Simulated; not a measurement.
A geometry relaxed with B3LYP-D3(BJ)/def2-TZVP, charge 0, multiplicity 3:

```xyz
9

C     -1.1895    -0.5053     0.0323
C     -0.1143     0.5090    -0.1222
C      1.2716    -0.0276     0.0733
H     -1.5419    -1.0753    -0.8161
H     -1.5394    -0.7914     1.0150
H     -0.2753     1.3321     0.5930
H     -0.1770     0.9802    -1.1127
H      2.1280     0.6163    -0.0806
H      1.4379    -1.0381     0.4179
```

Task: Write the SMILES and the bond lengths and angles.

Result: `[CH2]C[CH2]`
Bonded distances (Å): C1–C2 1.486, C1–H4 1.081, C1–H5 1.082, C2–C3 1.499, C2–H6 1.102, C2–H7 1.099, C3–H8 1.082, C3–H9 1.081. Bond angles (°): C2–C1–H4 120.9, C2–C1–H5 120.6, H4–C1–H5 117.9, C1–C2–C3 114.3, C1–C2–H6 109.7, C1–C2–H7 110.2, C3–C2–H6 108.5, C3–C2–H7 108.9, H6–C2–H7 104.9, C2–C3–H8 120.0, C2–C3–H9 121.2, H8–C3–H9 118.7.
